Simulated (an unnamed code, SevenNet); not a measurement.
For 1T (CdI2-type) VSe2 (undistorted form, which takes a superstructure on cooling), the machine-learned potential SevenNet-l3i5 (trained on PBE and PBE+U data) gives:

* **equilibrium lattice constant a**: 3.347 Å
* **c axis length**: 6.735 Å

Q: What does PBEsol in the unnamed code (plane waves, PAW) give for the same quantities?

A: 
- lattice constant a: 3.275 Å (decreases by 2.2 %)
- lattice parameter c: 6.165 Å (drops by 8.5 %)

Changes are worked out from the printed values.

Unless a cell is named, each level is at its own relaxed cell (SevenNet-l3i5 21.79, PBEsol 19.09 Å³/atom).

Caveats: the cell comes from a level without a dispersion term, which matters for the spacing of layers, chains or molecules (PBEsol). The unnamed code's density-functional and Hartree–Fock values are scalar-relativistic unless marked +SOC, with PAW data made under PBE.

The unnamed code is a first-principles code.
